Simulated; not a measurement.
# What a trial cell of AlAu3 relaxes into

These are results of DFT PBE, scalar-relativistic, plane waves, PAW, not measurements.

AlAu3 was placed on the Li3N structure type (P6/mmm, No. 191), with Al in place of N, Au in place of Li, at a guessed volume.

The final relaxation ran on this input, with the default PAW datasets:

```yaml
crystal:
  lattice:
    - [4.6932199791, 0.0, 0.0]
    - [-2.3466099896, 4.0644477275, 0.0]
    - [0.0, 0.0, 4.9691865527]
  atoms:
    - { symbol: Al, position: [0.0, 0.0, 0.0] }
    - { symbol: Au, position: [0.0, 0.0, 0.5] }
    - { symbol: Au, position: [0.3333333333, 0.6666666667, 0.0] }
    - { symbol: Au, position: [0.6666666667, 0.3333333333, 0.0] }
basis:
  ecutwfc: 420
kpoints:
  mp_grid: { grid: [12, 12, 10] }
hamiltonian:
  xc: pbe
scf:
  occupations: { method: gaussian, width: 0.1 }
output:
  forces: true
  stress: true
  eigenvalues: true
relax:
  adjacent_minimum: "off"
  f_tol: 0.01
  max_steps: 80
  cell: { stress_tol: 0.05 }
```

Launched as:

```bash
dft run input.yaml --threads 1 --pin off --max-ram 2560MiB --backend cpu --events-out ev --progress --plain --runs-dir out
```

It took 72 s on 1 thread of Arm Neoverse V2, with other jobs on the host, peak memory 0.54 GiB.

End of the output:

```
SCF converged after 5 iterations
Free energy (F): -39985.197294 eV
Harris-Foulkes:  -39985.197294 eV  (|F-HF|=0.00e0)
Internal energy: -39985.190151 eV  (E = F + TS)
E sigma→0 (E₀):  -39985.193723 eV
Entropy (-TS):   -0.007143 eV (-1.786 meV/atom)
Fermi energy:    10.586828 eV
--- Per-component energies (eV) ---
  E_band       = -1137.880723
  E_kinetic    = 1838.241653
  E_local      = -8147.685609  (includes V_loc(G=0)·N_el)
  E_nonlocal   = 230.209395
  E_hartree    = 3442.074020
  E_xc         = -722.489207
  E_vxc        = -852.539902  (∫ρ·V_xc dr)
  E_paw        = -29587.731659  (= ΣΔE_a)
  E_vpaw       = -1090.258434  (= ΣTr[D̂ρ^β])
  E_aug_tail   = 0.004232  (compensation charges beyond the density's cutoff)
  E_ewald      = -7037.812976
  E_smearing   = -0.007143  (= −TS)
  E_closure    =  0.000000  (closes the sum)
  Σ components = -39985.197294   (vs F -39985.197294, Δ=0.00e0)
--- Forces (eV/Å), atoms counted from 1 ---
  atom   1  Al     0.00000000     0.00000000     0.00000000
  atom   2  Au     0.00000000     0.00000000     0.00000000
  atom   3  Au     0.00000000     0.00000000     0.00000000
  atom   4  Au     0.00000000     0.00000000     0.00000000
  max |Σ_I F_I| component: 9.25e-18 eV/Å
--- Stress (GPa, compression-positive) ---
       -0.002157       0.000000       0.000000
        0.000000      -0.002157       0.000000
        0.000000       0.000000      -0.001339
  P = ⅓ Tr σ = -0.0019 GPa (-0.019 kbar)
--- Relaxed structure (3 steps of the walk, 3 accepted, 1 SCFs on fresh bases) ---
  F+E_penalty+E_count = -39985.19729437 eV   max|allowed force component| = 3.932e-17 eV/Å   (the final SCF, on the basis selected at the relaxed cell)
  cell:  # Å, volume = 94.8330 Å³
    - [4.688547, 0.000000, 0.000000]
    - [-2.344273, 4.060401, 0.000000]
    - [0.000000, 0.000000, 4.981409]
  atoms:
    - { symbol: Al, position: [0.000000, 0.000000, 0.000000] }
    - { symbol: Au, position: [0.000000, 0.000000, 0.500000] }
    - { symbol: Au, position: [0.333333, 0.666667, 0.000000] }
    - { symbol: Au, position: [0.666667, 0.333333, 0.000000] }
```

Total energies depend on the potentials used, so only differences within one code and one set of settings carry meaning.

The result has space group P6/mmm (No. 191). Al is coordinated by 2 Au at 2.49 Å and 6 Au at 2.71 Å; Au on Wyckoff site b (1 atom of the primitive cell) has 2 Al at 2.49 Å; Au on Wyckoff site c (2 atoms of the primitive cell) is coordinated by 3 Al at 2.71 Å and 3 Au at 2.71 Å.

Against the elements it lies at 0.07 eV/atom. Formation energies are uncorrected and refer to the elements' standard structures at the same level.

For metals, differences of a few meV/atom aren't resolved. Spin–orbit coupling is left out.

Symmetry constrained the relaxation, so the result can be a saddle point.